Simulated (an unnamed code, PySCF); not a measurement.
System: H2F2, charge 0, multiplicity 1. 
Structure (B3LYP-D3(BJ)/def2-TZVP (unnamed code) minimum search):
```
F
H 1 0.9278
H 1 1.8048 2 113.32
F 3 0.9318 1 165.24 2 0.00
```
Charge 0, spin multiplicity 1.


Wanted: enthalpy of formation at 298 K (from the atomisation energy, B3LYP-D3(BJ)/def2-TZVP harmonic zero-point and thermal terms from PySCF, and the atoms' enthalpies of formation in the G2/97 table; no spin-orbit terms, and no core term in the frozen-core levels), in kcal/mol. Valence correlation only, unless marked. UHF or UKS for open shells. Spin-orbit coupling is left out. No relativistic terms. The coupled-cluster limit lacks core correlation, which all-electron functionals hold. Basis-set limits of correlation are two-point, X^-3; Hartree-Fock from the larger set.

```csv
level,program,enthalpy of formation at 298 K (kcal/mol)
HF/cc-pVTZ,unnamed code,-42.3
HF/def2-TZVPD,PySCF,-42.1
```

Q: Estimate the value at CCSD(T)/CBS(aug-cc-pVTZ,aug-cc-pVQZ) as computed with the unnamed code.

A: -135.7 kcal/mol, so HF/def2-TZVPD differs from it by 93.6 kcal/mol.
